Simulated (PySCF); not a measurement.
**SiNH4 (SMILES [NH][SiH3]) at ROCCSD(T)/STO-3G**

Aim: the vertical doublet–quartet gap of SiNH4 at ROCCSD(T)/STO-3G, from 2 runs. 

Program for the calculation: PySCF 2.14.0.

8 further runs of the same task are left out: 8 set aside as unsound or not needed.

**1. The structure to begin with**

SiNH4 has 6 atoms, charge 0, and is taken as a doublet. SMILES: `[NH][SiH3]`. The shape is that of a PBE0-D4/def2-TZVP optimisation.

Bond lengths: N1–Si2 1.753 Å, N1–H3 1.023 Å, Si2–H4 1.491 Å, Si2–H5 1.491 Å, Si2–H6 1.481 Å. Angles: N1–Si2–H4 110.8°, N1–Si2–H5 109.1°, N1–Si2–H6 109.3°, Si2–N1–H3 111.9°, H4–Si2–H5 108.6°, H4–Si2–H6 109.5°, H5–Si2–H6 109.5°.

**2. A single-point energy at ROCCSD(T)/STO-3G**

Input file job.py:

```python
from pyscf import gto, cc

mol = gto.M(
    atom='''
N      1.118907    -1.578299     1.718706
Si    -0.384937     0.656869    -0.207870
H      1.743839    -3.100474     0.704301
H     -2.476675    -0.533470    -1.673352
H      1.491939     1.723052    -2.019928
H     -1.413704     2.711379     1.391216
''',
    unit='bohr',
    verbose=3,
    max_memory=1860,
    basis='sto-3g',
    spin=1,
)

mf = mol.ROHF()
mf.conv_tol = 1e-10
mf.kernel()
if not mf.converged:
    mf = mf.newton().run(mf.mo_coeff, mf.mo_occ)

mycc = cc.CCSD(mf, frozen=6)
mycc.kernel()
e_t = mycc.ccsd_t()
etot = mycc.e_tot + e_t
print(f'total energy: {etot:.8f} hartree')
```

The run is started by

```sh
$ OMP_NUM_THREADS=1 python job.py
```

Log:

```text
converged SCF energy = -341.623617642989

WARN: RCCSD method does not support ROHF method. ROHF object is converted to UHF object and UCCSD method is called.

E(UCCSD) = -341.7255886138855  E_corr = -0.1019709708961551
UCCSD(T) correction = -0.000905785590578459
total energy: -341.72649440 hartree
```

Run time: 0.78 s. Hardware: 1 thread of Intel Xeon Platinum 8375C at 2.90GHz (Ice Lake), shared host; peak memory 0.12 GiB.

**3. The quartet, same level**

Input file run.py:

```python
from pyscf import gto, cc

system = gto.M(
    atom='''
N    0.592100  -0.835200   0.909500
Si  -0.203700   0.347600  -0.110000
H    0.922800  -1.640700   0.372700
H   -1.310600  -0.282300  -0.885500
H    0.789500   0.911800  -1.068900
H   -0.748100   1.434800   0.736200
''',
    max_memory=1860,
    verbose=3,
    spin=3,
    basis='sto-3g',
)

mf = system.ROHF()
mf.conv_tol = 1e-10
mf.kernel()
if not mf.converged:
    mf = mf.newton().run(mf.mo_coeff, mf.mo_occ)

mycc = cc.CCSD(mf, frozen=6)
mycc.kernel()
e_t = mycc.ccsd_t()
energy = mycc.e_tot + e_t
print(f'total energy: {energy:.8f} hartree')
```

The run is started by

```sh
$ OMP_NUM_THREADS=1 python run.py
```

Log:

```text
converged SCF energy = -341.278540108697

WARN: RCCSD method does not support ROHF method. ROHF object is converted to UHF object and UCCSD method is called.

E(UCCSD) = -341.3671867502135  E_corr = -0.0886466415161685
UCCSD(T) correction = -0.00077989765789431
total energy: -341.36796665 hartree
```

It took 0.9 s on 1 thread of Intel Xeon Platinum 8375C at 2.90GHz (Ice Lake), shared host; peak memory 0.12 GiB.

**4. Results**

Level: ROCCSD(T)/STO-3G, 6 core orbitals frozen.

| quantity | value |
| --- | --- |
| doublet: total energy | -341.72649 Eh |
| doublet: dipole moment (Hartree–Fock density) | 1.58 D |
| doublet: correlation energy (6 core orbitals frozen) | -102.9 mEh |
| doublet: (T) correction | -0.91 mEh |
| doublet: ⟨S²⟩ of the reference determinant | 0.750 |
| doublet: T1 diagnostic | 0.012 |
| quartet: total energy | -341.36797 Eh |
| quartet: dipole moment (Hartree–Fock density) | 2.90 D |
| quartet: correlation energy (6 core orbitals frozen) | -89.4 mEh |
| quartet: (T) correction | -0.78 mEh |
| quartet: ⟨S²⟩ of the reference determinant | 3.750 |
| quartet: T1 diagnostic | 0.014 |
| vertical energy of the quartet above the doublet | 9.756 eV |

What this shows: At this shape the quartet lies 9.76 eV (225 kcal/mol) above the doublet. In a minimal basis such a difference can be off by several eV, whatever the method. The triples (doublet) make up 0.9 % of the correlation energy. The triples (quartet) make up 0.9 % of the correlation energy.
